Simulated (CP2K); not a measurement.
**C2H5O (SMILES [CH2]CO): GFN1-xTB**

Aim: the energy difference between two shapes of C2H5O at GFN1-xTB, from 2 runs. 

The results are computed with CP2K 2026.2.

7 further runs of the same task are left out: 4 that didn't finish, 3 set aside as unsound or not needed.

### Step 1. Starting point

The species is C2H5O (8 atoms), meant as a doublet with charge 0. As SMILES, `[CH2]CO`. The shape is that of a GFN2-xTB optimisation. This is one conformer, not always the lowest.

Bond lengths: C1–C2 1.469 Å, C2–O3 1.405 Å, C1–H4 1.071 Å, C1–H5 1.071 Å, C2–H6 1.103 Å, C2–H7 1.111 Å, O3–H8 0.963 Å. Angles: C1–C2–O3 115.0°, C1–C2–H6 111.2°, C1–C2–H7 109.6°, O3–C2–H6 105.4°, O3–C2–H7 109.8°, C2–C1–H4 120.8°, C2–C1–H5 119.7°, C2–O3–H8 108.8°, H6–C2–H7 105.4°, H4–C1–H5 119.4°.

### Step 2. A single-point energy at GFN1-xTB

Input file gas.inp:

```
&force_eval
    method QUICKSTEP
    &dft
        multiplicity 2
        lsd T
        # Quickstep
        &qs
            method XTB
            eps_default 1.0E-10
            &xtb
                gfn_type 1
                check_atomic_charges F
            &end xtb
        &end qs
        # isolated system
        &poisson
            periodic NONE
            poisson_solver ANALYTIC
        &end poisson
        # SCF settings
        &scf
            scf_guess ATOMIC
            eps_scf 1.0E-07
            max_scf 40
            &ot
                minimizer DIIS
                preconditioner FULL_ALL
            &end ot
            &outer_scf
                eps_scf 1.0E-07
                max_scf 5
            &end outer_scf
        &end scf
        &print
            &moments
                periodic F
                reference COM
                max_moment 1
            &end moments
            &mo_cubes
                nlumo 1
                nhomo -1
                write_cube F
            &end mo_cubes
            &hirshfeld OFF
            &end hirshfeld
        &end print
    &end dft
    # structure
    &subsys
        &cell
            abc 18.3 18.8 18.5
            periodic NONE
        &end cell
        &coord
            UNIT bohr
            C     -1.1165258     0.4259632    -1.4630449
            C      0.5144590     0.5207140     0.7805514
            O      0.9127944    -1.8170284     1.9757087
            H     -2.0260321    -1.2972403    -2.0124449
            H     -1.4874979     2.1208963    -2.5039816
            H     -0.2936256     1.7603177     2.2483772
            H      2.3604569     1.3831661     0.2746528
            H      1.1359522    -3.0968076     0.7001813
        &end coord
        &topology
            &center_coordinates
            &end center_coordinates
        &end topology
    &end subsys
&end force_eval

&global
    project gas
    run_type ENERGY
    print_level MEDIUM
&end global
```

On the command line:

```
$ OMP_NUM_THREADS=1 cp2k.psmp -i gas.inp > gas.out 2>&1
```

Log (excerpt; [...] marks lines left out):

```text
CP2K| version string:                                       CP2K version 2026.2
[...]
 GLOBAL| Method name                                                        CP2K
[...]
 GLOBAL| Run type                                                         ENERGY
[...]
                             - Atoms:                                          8
[...]
                             - Spherical basis functions:                     22
[...]
 Number of electrons:                                                         10
[...]
     1 OT DIIS     0.15E+00    0.0     0.04099143       -11.4557356166 -1.15E+01
[...]
    12 OT DIIS     0.15E+00    0.0     0.00000009       -11.5305804830 -6.85E-12
  *** SCF run converged in    12 steps ***
[...]
 TB_DIPOLE| Moment [Debye]          0.13626782       0.43318383      -1.41157134
 TB_DIPOLE| Derivative [a.u.]       0.00000000       0.00000000       0.00000000
[...]
 ENERGY| Total FORCE_EVAL ( QS ) energy [hartree]            -11.530580482956388
[...]
```

Run time: 1 s. Hardware: 1 thread of Intel Xeon 6975P-C (Granite Rapids), shared host; peak memory 0.2 GiB.

### Step 3. The distorted shape at the same level

Input file qs.inp:

```
&GLOBAL
  PROJECT qs
  RUN_TYPE ENERGY
  PRINT_LEVEL MEDIUM
&END

&FORCE_EVAL
  METHOD Quickstep
  &DFT
    CHARGE 0
    MULTIPLICITY 2
    SPIN_POLARIZED T
    &QS
      METHOD XTB
      EPS_DEFAULT 1.0E-10
      &XTB
        GFN_TYPE 1
        CHECK_ATOMIC_CHARGES F
      &END
    &END
    &POISSON
      PERIODIC NONE
      POISSON_SOLVER ANALYTIC
    &END
    &SCF
      SCF_GUESS ATOMIC
      EPS_SCF 1.0E-07
      MAX_SCF 40
      &OT ON
        MINIMIZER DIIS
        PRECONDITIONER FULL_ALL
      &END
      &OUTER_SCF
        EPS_SCF 1.0E-07
        MAX_SCF 5
      &END
    &END
    &PRINT
      &MOMENTS
        PERIODIC F
        REFERENCE COM
        MAX_MOMENT 1
      &END
      &MO_CUBES
        NLUMO 1
        NHOMO -1
        WRITE_CUBE F
      &END
      &HIRSHFELD OFF
      &END
    &END
  &END
  &SUBSYS
    &CELL
      ABC [angstrom] 18.4 18.7 18.6
      PERIODIC NONE
    &END
    &COORD
      UNIT bohr
      C     -1.1753851     0.3792661    -1.4689805
      C      0.6079721     0.4539765     0.9739157
      O      0.8432298    -1.7177724     1.9461817
      H     -2.0591609    -1.1847940    -1.9513463
      H     -1.3435083     2.1117066    -2.6774528
      H     -0.1284504     1.7615063     2.2430066
      H      2.4339162     1.3147732     0.2803201
      H      1.1882333    -3.0760622     0.7711708
    &END
    &TOPOLOGY
      &CENTER_COORDINATES
      &END
    &END
  &END
&END
```

On the command line:

```
$ OMP_NUM_THREADS=1 cp2k.psmp qs.inp > qs.out
```

Log (excerpt; [...] marks lines left out):

```text
CP2K| version string:                                       CP2K version 2026.2
[...]
 GLOBAL| Method name                                                        CP2K
[...]
 GLOBAL| Run type                                                         ENERGY
[...]
                             - Atoms:                                          8
[...]
                             - Spherical basis functions:                     22
[...]
 Number of electrons:                                                         10
[...]
     1 OT DIIS     0.15E+00    0.0     0.03418388       -11.4423351778 -1.14E+01
[...]
    12 OT DIIS     0.15E+00    0.0     0.00000008       -11.4991636268 -7.36E-12
  *** SCF run converged in    12 steps ***
[...]
 TB_DIPOLE| Moment [Debye]          0.43500389      -0.11125648      -0.91810559
 TB_DIPOLE| Derivative [a.u.]       0.00000000       0.00000000       0.00000000
[...]
 ENERGY| Total FORCE_EVAL ( QS ) energy [hartree]            -11.499163626777586
[...]
```

Wall time 1 s (1 thread of Intel Xeon 6975P-C (Granite Rapids), shared host); peak memory 0.2 GiB.

### Step 4. Outcome

Level: GFN1-xTB.

| quantity | value |
| --- | --- |
| first shape: total energy | -11.53058 Eh |
| first shape: dipole moment (from atomic charges alone) | 1.48 D |
| first shape: HOMO energy (highest over α and β) | -9.56 eV |
| first shape: dispersion energy | -4.03 kJ/mol |
| distorted shape: total energy | -11.49916 Eh |
| distorted shape: dipole moment (from atomic charges alone) | 1.02 D |
| distorted shape: HOMO energy (highest over α and β) | -9.45 eV |
| distorted shape: dispersion energy | -4.03 kJ/mol |
| energy change with the atoms displaced | 0.855 eV |

What this shows: With the atoms displaced the energy rises by 0.85 eV (19.7 kcal/mol). The first shape isn't relaxed at this level, so the change isn't measured from a minimum. The dipole (first shape) comes from point charges on the atoms alone, without atomic dipoles, so it is partial. The dipole (distorted shape) comes from point charges on the atoms alone, without atomic dipoles, so it is partial.
